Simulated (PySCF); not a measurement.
Gas-phase reaction: 4 CH3CHO (ethanal) = 4 HCHO (formaldehyde) + C4H8 (1-butene)

Computed with PySCF and rigid-rotor harmonic-oscillator thermochemistry at 1 bar. The comparison is the NASA 1993 polynomial table, which mixes measured and estimated data. † marks an energy on the PBE0/def2-TZVP geometry and frequencies. MP2 freezes the core. All species are closed-shell singlets. MP2 isn't extrapolated to the basis-set limit.

Levels: a) r2SCAN/def2-TZVP†; b) MP2/def2-TZVPP†; c) LDA/def2-TZVP†.

### Question
Order the levels by the distance of their ΔH°(298 K) from the table for this reaction, closest first.

### Answer
b (-1 kJ), a (+29 kJ), c (+73 kJ)

The table gives 230 kJ. The order holds for this reaction alone, and for the 1993 entries, some of which have been revised since.
